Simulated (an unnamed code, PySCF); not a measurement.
Species: C$_{3}$H$_{5}$O$_{2}$ (charge 0, doublet). It need not be the lowest isomer of its formula. SMILES: C[CH]OC=O
Geometry from a B3LYP-D3(BJ)/def2-TZVP (unnamed code) optimisation:
```xyz
10

C     -2.1891     0.3627    -0.1375
C     -0.8567    -0.1741     0.1934
O      0.2028     0.6020    -0.2087
C      1.4608     0.1100    -0.0934
O      1.7493    -0.9753     0.3201
H     -2.3811     0.3565    -1.2201
H     -2.9625    -0.2380     0.3404
H     -2.2967     1.3984     0.1979
H     -0.6327    -1.1950     0.4583
H      2.1661     0.8725    -0.4417
```
Charge 0, spin multiplicity 2.


Property: enthalpy of formation at 298 K (from the atomisation energy, B3LYP-D3(BJ)/def2-TZVP harmonic zero-point and thermal terms from PySCF, and the atoms' enthalpies of formation in the G2/97 table; no spin-orbit terms, and no core term in the frozen-core levels), in eV. Cores are frozen in the correlated levels unless marked. UHF or UKS for open shells. Spin-orbit coupling is left out. No relativistic terms. The coupled-cluster limit lacks core correlation, which all-electron functionals hold. CBS(X,Y): correlation extrapolated as X^-3; Hartree-Fock from the larger set. [CCSD(T)-MP2]/basis is that difference in the basis named.

```csv
level,program,enthalpy of formation at 298 K (eV)
HF-D3(BJ)/def2-TZVPD,PySCF + dftd3,9.01
```

Question: Predict the RI-MP2/CBS(cc-pVTZ,cc-pVQZ)+[CCSD(T)-MP2]/cc-pVTZ result (unnamed code).

Answer: -2.01 eV
